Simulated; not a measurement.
Mg5Pd: from a trial structure to a relaxed crystal

Theory: DFT PBE, scalar-relativistic, plane waves, PAW. Cutoff 420 eV, Γ-centred k mesh, Gaussian smearing, no spin polarisation in the final step.

The start puts Mg5Pd on the sites of a reported Be5Au cell (F-43m, No. 216), with Pd in place of Au, Mg in place of Be, at a guessed volume.

```yaml
crystal:
  lattice:
    - [0.00000, 3.84446, 3.84446]
    - [3.84446, 0.00000, 3.84446]
    - [3.84446, 3.84446, 0.00000]
  atoms:
    - { symbol: Mg, position: [0.37500, 0.87500, 0.37500] }
    - { symbol: Mg, position: [0.37500, 0.37500, 0.87500] }
    - { symbol: Mg, position: [0.37500, 0.37500, 0.37500] }
    - { symbol: Mg, position: [0.87500, 0.37500, 0.37500] }
    - { symbol: Mg, position: [0.75000, 0.75000, 0.75000] }
    - { symbol: Pd, position: [0.00000, 0.00000, 0.00000] }
```

Cell and atoms relax at zero pressure; the relaxation can't lower the symmetry of the start. After a coarse first stage the cell is made exact in the group found at 0.06 Å.

Formation energies are uncorrected and refer to the elements' standard structures at the same level.

What does it relax into?

It keeps F-43m (No. 216). Conventional cell: a = 7.928 Å. Mg on Wyckoff site e (4 atoms of the primitive cell) has 6 Mg at 2.79–2.82 Å, 3 Pd at 3.28 Å and 3 Mg at 3.29 Å; Mg on Wyckoff site c (1 atom of the primitive cell) has 12 Mg at 3.29 Å and 4 Pd at 3.43 Å; Pd has 16 Mg at 3.28–3.43 Å.

```
Mg Pd
1.0
     0.00000    3.96377    3.96377
     3.96377    0.00000    3.96377
     3.96377    3.96377    0.00000
Mg Pd
5 1
Direct
  0.37426 0.37426 0.87723
  0.37426 0.87723 0.37426
  0.87723 0.37426 0.37426
  0.37426 0.37426 0.37426
  0.75000 0.75000 0.75000
  0.00000 0.00000 0.00000
```

What are its volume, energy, density and gap?

The volume per atom is 20.76 Å³. The density is 3.04 g/cm³, the energy over the elements is 0.01 eV/atom and the gap on the 8×8×8 mesh is 0 eV (a metal).

The final run used a 8×8×8 mesh on its 6-atom cell and 0.10 eV smearing. For metals, differences of a few meV/atom aren't resolved. A structure relaxed within its symmetry needn't be a true minimum.

Cost: 3 runs of about 0.47 core-minutes in all, on Intel Xeon 6975P-C (Granite Rapids) (shared hosts).